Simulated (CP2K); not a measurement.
**PM6 run of C2F3N (trifluoromethylisocyanide)**

Aim: the energy difference between two shapes of C2F3N (trifluoromethylisocyanide) at PM6, from 2 runs. 

Program for the calculation: CP2K 2026.2.

3 further runs of the same task are left out: 1 that didn't finish, 2 set aside as unsound or not needed.

**1. The system as given**

C2F3N: 6 atoms, total charge 0, spin state singlet. SMILES: `[C-]#[N+]C(F)(F)F`. The shape is that of a GFN2-xTB optimisation.

Bond lengths: C1–N2 1.164 Å, N2–C3 1.395 Å, C3–F4 1.331 Å, C3–F5 1.331 Å, C3–F6 1.332 Å. Angles: C1–N2–C3 179.9°, N2–C3–F4 111.1°, N2–C3–F5 111.0°, N2–C3–F6 111.0°, F4–C3–F5 107.9°, F4–C3–F6 107.9°, F5–C3–F6 107.9°.

**2. Energy and forces at PM6**

molecule.xyz reads:

```xyz
6

C      0.849940    -1.740110     0.908070
N      0.386580    -0.793730     0.413170
C     -0.167210     0.341740    -0.178730
F     -1.294560     0.045280    -0.820450
F      0.674440     0.879790    -1.058690
F     -0.449190     1.267030     0.736630
```

calc.inp reads:

```
&GLOBAL
  PROJECT calc
  RUN_TYPE ENERGY_FORCE
  PRINT_LEVEL MEDIUM
&END GLOBAL

&FORCE_EVAL
  METHOD QUICKSTEP
  &DFT
    &QS
      METHOD PM6
      EPS_DEFAULT 1.0E-10
      &SE
        &COULOMB
          CUTOFF [angstrom] 50
          RC_RANGE [angstrom] 0
        &END COULOMB
        &EXCHANGE
          CUTOFF [angstrom] 50
          RC_RANGE [angstrom] 0
        &END EXCHANGE
      &END SE
    &END QS
    &POISSON
      PERIODIC NONE
      POISSON_SOLVER ANALYTIC
    &END POISSON
    # SCF settings
    &SCF
      SCF_GUESS ATOMIC
      EPS_SCF 1.0E-06
      MAX_SCF 150
      &DIAGONALIZATION
        ALGORITHM STANDARD
      &END DIAGONALIZATION
      &MIXING
        METHOD DIRECT_P_MIXING
        ALPHA 0.4
      &END MIXING
    &END SCF
    # extra output
    &PRINT
      &MOMENTS
        PERIODIC F
        REFERENCE COM
        MAX_MOMENT 1
      &END MOMENTS
      &MO ON
        ENERGIES T
        OCCUPATION_NUMBERS T
        NDIGITS 6
        &EACH
          QS_SCF 0
        &END EACH
        ADD_LAST NUMERIC
      &END MO
      &HIRSHFELD OFF
      &END HIRSHFELD
    &END PRINT
  &END DFT
  # structure
  &SUBSYS
    &CELL
      ABC 12.1 13 12
      PERIODIC NONE
    &END CELL
    &TOPOLOGY
      COORD_FILE_NAME molecule.xyz
      COORD_FILE_FORMAT XYZ
      &CENTER_COORDINATES
      &END CENTER_COORDINATES
    &END TOPOLOGY
  &END SUBSYS
  &PRINT
    &FORCES ON
    &END FORCES
  &END PRINT
&END FORCE_EVAL
```

Started as:

```bash
$ OMP_NUM_THREADS=1 cp2k.psmp calc.inp > calc.out
```

The program printed:

```text
CP2K| version string:                                       CP2K version 2026.2
[...]
 GLOBAL| Method name                                                        CP2K
[...]
 GLOBAL| Run type                                                   ENERGY_FORCE
[...]
                             - Atoms:                                          6
[...]
                             - Spherical basis functions:                     24
[...]
 Number of electrons:                                                         34
[...]
     1 P_Mix/Diag. 0.40E+00    0.0     0.68511456       -61.7625132856 -6.18E+01
[...]
    17 DIIS/Diag.  0.36E-06    0.0     0.00000084       -67.4928991566 -1.40E-10
  *** SCF run converged in    17 steps ***
  Core-core repulsion energy [eV]:                           2973.89366917062580
  Core Hamiltonian energy [eV]:                             -3049.13947524188552
  Two-electron integral energy [eV]:                        -3522.65876094117675
  Electronic energy [eV]:                                   -4810.46885571247367
  Total energy [eV]:                                        -1836.57518654184810
  Atomic reference energy [eV]:                              1832.00592585603408
  Heat of formation [kcal/mol]:                              -105.36966295004821
[...]
 SE_DIPOLE| Moment [Debye]          0.01425465      -0.02499530       0.01632387
 SE_DIPOLE| Derivative [a.u.]       0.00000000       0.00000000       0.00000000
 ENERGY| Total FORCE_EVAL ( QS ) energy [hartree]            -67.492899156592415
 FORCES| Atomic forces [hartree/bohr]
 FORCES|   Atom     x               y               z               |f|
 FORCES|      1  1.70155941E-02 -3.48438284E-02  1.81841166E-02   4.28285526E-02
 FORCES|      2 -1.84234028E-03  3.68337122E-03 -1.96704841E-03   4.56406844E-03
 FORCES|      3 -3.69425316E-03  8.47488387E-03 -3.77150187E-03   9.98475785E-03
 FORCES|      4 -5.65197912E-03  6.40135565E-03 -4.89632702E-03   9.84358880E-03
 FORCES|      5 -2.06164748E-03  7.97436456E-03 -5.03609068E-03   9.65417474E-03
 FORCES|      6 -3.76537406E-03  8.30985308E-03 -2.51314861E-03   9.46296021E-03
 FORCES| Sum     1.99840144E-15 -1.33226763E-15 -1.11022302E-15
 FORCES| Total atomic force                                       2.64596684E-15
[...]
```

It took 1.3 s on 1 thread of Intel Xeon Platinum 8259CL at 2.50GHz (Skylake/Cascade Lake), shared host; peak memory 0.18 GiB.

**3. The distorted shape at the same level**

molecule.xyz reads:

```xyz
6

C      0.902166    -1.733043     0.862505
N      0.381958    -0.841953     0.395371
C     -0.221439     0.237854    -0.170094
F     -1.371226     0.154135    -0.880582
F      0.640126     0.798307    -0.994825
F     -0.463857     1.337353     0.684274
```

molecule.inp reads:

```
&GLOBAL
 PROJECT molecule
 RUN_TYPE ENERGY_FORCE
 PRINT_LEVEL MEDIUM
&END GLOBAL

&FORCE_EVAL
 METHOD Quickstep
 &DFT
  # Quickstep
  &QS
   METHOD PM6
   EPS_DEFAULT 1.0E-10
   &SE
    &COULOMB
     CUTOFF [angstrom] 50
     RC_RANGE [angstrom] 0
    &END COULOMB
    &EXCHANGE
     CUTOFF [angstrom] 50
     RC_RANGE [angstrom] 0
    &END EXCHANGE
   &END SE
  &END QS
  # no periodic images
  &POISSON
   PERIODIC NONE
   POISSON_SOLVER ANALYTIC
  &END POISSON
  # SCF settings
  &SCF
   SCF_GUESS ATOMIC
   EPS_SCF 1.0E-06
   MAX_SCF 150
   &DIAGONALIZATION
    ALGORITHM STANDARD
   &END DIAGONALIZATION
   &MIXING
    METHOD DIRECT_P_MIXING
    ALPHA 0.4
   &END MIXING
  &END SCF
  # extra output
  &PRINT
   &MOMENTS
    PERIODIC F
    REFERENCE COM
    MAX_MOMENT 1
   &END MOMENTS
   &MO ON
    ENERGIES T
    OCCUPATION_NUMBERS T
    NDIGITS 6
    &EACH
     QS_SCF 0
    &END EACH
    ADD_LAST NUMERIC
   &END MO
   &HIRSHFELD OFF
   &END HIRSHFELD
  &END PRINT
 &END DFT
 &SUBSYS
  &CELL
   ABC 12.3 13.1 11.9
   PERIODIC NONE
  &END CELL
  &TOPOLOGY
   COORD_FILE_NAME molecule.xyz
   COORD_FILE_FORMAT XYZ
   &CENTER_COORDINATES
   &END CENTER_COORDINATES
  &END TOPOLOGY
 &END SUBSYS
 &PRINT
  &FORCES ON
  &END FORCES
 &END PRINT
&END FORCE_EVAL
```

Started as:

```bash
$ OMP_NUM_THREADS=1 cp2k.psmp -i molecule.inp > molecule.out 2>&1
```

The program printed:

```text
CP2K| version string:                                       CP2K version 2026.2
[...]
 GLOBAL| Method name                                                        CP2K
[...]
 GLOBAL| Run type                                                   ENERGY_FORCE
[...]
                             - Atoms:                                          6
[...]
                             - Spherical basis functions:                     24
[...]
 Number of electrons:                                                         34
[...]
     1 P_Mix/Diag. 0.40E+00    0.0     0.66811333       -61.7502778162 -6.18E+01
[...]
    18 DIIS/Diag.  0.21E-06    0.0     0.00000023       -67.4771761269 -2.83E-12
  *** SCF run converged in    18 steps ***
  Core-core repulsion energy [eV]:                           2968.94151384282895
  Core Hamiltonian energy [eV]:                             -3049.52679749025128
  Two-electron integral energy [eV]:                        -3511.12411499712516
  Electronic energy [eV]:                                   -4805.08885498881318
  Total energy [eV]:                                        -1836.14734114598468
  Atomic reference energy [eV]:                              1832.00592585603408
  Heat of formation [kcal/mol]:                               -95.50331295237628
[...]
 SE_DIPOLE| Moment [Debye]          0.18810949       0.60929731       0.00426409
 SE_DIPOLE| Derivative [a.u.]       0.00000000       0.00000000       0.00000000
 ENERGY| Total FORCE_EVAL ( QS ) energy [hartree]            -67.477176126916930
 FORCES| Atomic forces [hartree/bohr]
 FORCES|   Atom     x               y               z               |f|
 FORCES|      1  5.41600214E-02 -9.20505044E-02  4.84394257E-02   1.17273105E-01
 FORCES|      2 -4.56855048E-02  3.71826423E-02 -1.60638732E-02   6.10554032E-02
 FORCES|      3 -3.93403200E-02  8.85026200E-02 -8.37597912E-04   9.68559554E-02
 FORCES|      4  1.36063878E-02 -8.09770548E-03  1.54412335E-02   2.21164716E-02
 FORCES|      5  1.76390417E-02  1.48628837E-02 -2.97246618E-02   3.76244153E-02
 FORCES|      6 -3.79626051E-04 -4.03999361E-02 -1.72545262E-02   4.39319659E-02
 FORCES| Sum     6.66133815E-16  8.88178420E-16  1.11022302E-15
 FORCES| Total atomic force                                       1.57009246E-15
[...]
```

Wall time 1.3 s (1 thread of Intel Xeon Platinum 8259CL at 2.50GHz (Skylake/Cascade Lake), shared host); peak memory 0.19 GiB.

**4. Outcome**

At PM6:

```
                                                  quantity            value
                                 first shape: total energy     -67.49290 Eh
                                first shape: dipole moment           0.03 D
                                  first shape: HOMO energy        -12.74 eV
    first shape: heat of formation at this unrelaxed shape  -105.4 kcal/mol
                     first shape: largest force on an atom       2.202 eV/Å
                             distorted shape: total energy     -67.47718 Eh
                            distorted shape: dipole moment           0.64 D
                              distorted shape: HOMO energy        -12.89 eV
distorted shape: heat of formation at this unrelaxed shape   -95.5 kcal/mol
                 distorted shape: largest force on an atom       6.030 eV/Å
                    energy change with the atoms displaced         0.428 eV
```

**Reading.** With the atoms displaced the energy rises by 0.43 eV (9.9 kcal/mol). The first shape isn't relaxed at this level, so the change isn't measured from a minimum. The largest force (first shape) is 2.20 eV/Å: the shape isn't a stationary point for this species at this level.
